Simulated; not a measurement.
1T (CdI2-type) HfSe2 was calculated with rVV10 (PAW).

Run with plane-wave cutoff 520 eV, 12×12×6 k mesh (along the axes of the cell as run), Fermi–Dirac smearing 0.01 eV, scalar-relativistic PAW data made under PBE.

Cell (relaxed at this level):

```
CELL_PARAMETERS angstrom
      1.89724    -3.28611     0.00000
      1.89724     3.28611     0.00000
      0.00000     0.00000     6.19963
ATOMIC_POSITIONS crystal
  Hf 0.00000 0.00000 0.00000
  Se 0.33333 0.66667 0.25612
  Se 0.66667 0.33333 0.74388
```

### Question
Predict the bulk modulus, band gap and smallest direct gap on the k points sampled.

### Answer

- bulk modulus: 31.5 GPa
- band gap: 0.42 eV
- smallest direct gap on the k points sampled: 1.36 eV

Note: the bulk modulus comes from volumes at which shape and atoms were relaxed.

Spin–orbit coupling is not included.

Computing time: about 4 core-minutes (a rough figure).
